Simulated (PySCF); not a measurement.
Cartesian coordinates (Å):
```xyz
1

Cl     0.0000     0.0000     0.0000
```
Charge 0, spin multiplicity 2.

What is the computed total energy, dipole moment and highest occupied spin orbital (PBE-D3(BJ)/def2-TZVP in PySCF)?


total energy: -12516.11 eV
dipole moment: 0.00 D
highest occupied spin orbital: -8.04 eV
